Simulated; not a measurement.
Band gap of HgO (Pnma, No. 62) at several levels of theory

No measured value is used here.

All levels are at the relaxed PBEsol cell (16.45 Å³/atom).

Task: Put these levels in order of the band gap that they give for HgO (Pnma, No. 62), smallest first: HSE06, PBE0, PBEsol.

Result: PBEsol (1.29 eV), HSE06 (2.53 eV), PBE0 (3.24 eV)

Computed values are for a static lattice. Levels without +SOC have no spin–orbit coupling; where heavier elements are present it shifts gaps, mostly down, and can invert bands.  Values are at the PBEsol cell; PBEsol at the level's own relaxed cell. Cutoffs and k meshes differ between the levels. The program's density-functional and Hartree–Fock values are scalar-relativistic unless marked +SOC, with PAW data made under PBE.
